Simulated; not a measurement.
Input file:

```yaml
crystal:
  periodic: [false, false, false]
  atoms:
    - {symbol: Si, position_ang: [0.000000, -0.009023, 0.921744]}
    - {symbol: Be, position_ang: [0.000000, -0.214466, -2.759214]}
    - {symbol: H, position_ang: [0.000000, 2.168996, -1.013051]}
basis:
  gaussian: {orbitals: def2-TZVP}
magnetization: {spin_polarized: false, initial_magnetization: 1}
correlation: {method: ccsd_t, electrons: outside_noble_gas}
```

```sh
$ dft run in.yaml --threads 1 --pin off --events-out ev --progress --plain --max-ram 2393MiB
```

Log:

```
420 factors; integrals over basis functions are off by at most 8.9e-4 eV
mean field evaluation 1: about -8267.5125 eV, gradient 1.1e1 eV
mean field evaluation 2: about -8267.5148 eV, gradient 1.1e1 eV
mean field evaluation 4: about -8268.7915 eV, gradient 1.1e0 eV
mean field evaluation 8: about -8268.8015 eV, gradient 1.5e-3 eV
mean field evaluation 16: about -8267.5120 eV, gradient 1.1e1 eV
mean field evaluation 32: about -8268.6495 eV, gradient 2.2e-6 eV
mean field evaluation 64: about -8268.4376 eV, gradient 7.8e-4 eV
mean field evaluation 96: about -8268.7247 eV, gradient 2.0e0 eV
mean field evaluation 128: about -8266.2260 eV, gradient 9.0e0 eV
mean field evaluation 160: about -8268.4148 eV, gradient 3.9e-1 eV
...
mean field -8268.80147489 eV, -303.8728494071 hartree, gradient 1.6e-6 eV, S^2 0.750000; 15 other end points of the search recorded, 0 dependent functions left out
...
mean field evaluation 768: about -8270.3359 eV, gradient 6.7e-4 eV
mean field evaluation 800: about -8268.9300 eV, gradient 1.4e-2 eV
mean field evaluation 832: about -8270.3358 eV, gradient 6.2e-2 eV
mean field evaluation 864: about -8267.7974 eV, gradient 5.4e0 eV
mean field evaluation 896: about -8270.3357 eV, gradient 8.0e-2 eV
mean field evaluation 928: about -8269.9785 eV, gradient 2.5e-3 eV
mean field evaluation 960: about -8270.0535 eV, gradient 1.9e0 eV
mean field evaluation 992: about -8270.0595 eV, gradient 8.6e-5 eV
determinant -8268.80147489 eV, -303.8728494071 hartree, with singles and doubles -8273.65758348 eV, -304.0513081065 hartree
determinant -8268.64953887 eV, -303.8672658614 hartree, with singles and doubles -8273.59845113 eV, -304.0491350326 hartree
determinant -8268.50245983 eV, -303.8618608065 hartree, with singles and doubles -8272.55013272 eV, -304.0106100415 hartree
determinant -8268.43759641 eV, -303.8594771198 hartree, with singles and doubles -8272.43828314 eV, -304.0064996453 hartree
determinant -8268.34063499 eV, -303.8559138532 hartree, with singles and doubles -8272.35511728 eV, -304.0034433564 hartree
determinant -8268.80147489 eV, -303.8728494071 hartree, with singles and doubles -8273.62257948 eV, -304.0500217329 hartree
determinant -8268.64953887 eV, -303.8672658614 hartree, with singles and doubles -8273.54873129 eV, -304.0473078622 hartree
mean field evaluation 1024: about -8268.8015 eV, gradient 6.8e-6 eV
unrestricted determinant -8270.33588055 eV, -303.9292377751 hartree, S^2 1.9602
6 core orbitals not correlated: weight in the atoms' cores, before any rotation towards them, 1.000 or more for the frozen orbitals, at most 0.000 for the correlated occupied ones
reference -8268.80147489 eV, -303.8728494071 hartree; 4, 3 occupied and 52, 53 virtual orbitals, 420 factors
second order -3.17906396 eV of doubles, -0.07449098 eV of singles
cycle   1  -4.82110639 eV  change   -1.8e-6 eV  update   4.9e-6
perturbative correction -0.31508264 eV, -0.0115790733 hartree
Total energy: -8273.93766391 eV, -304.0616008723 hartree
```

The T1 diagnostic is 0.102.

Ran on 1 thread of AMD EPYC 7B13, shared host: 13 s wall, 0.18 GiB peak host memory.
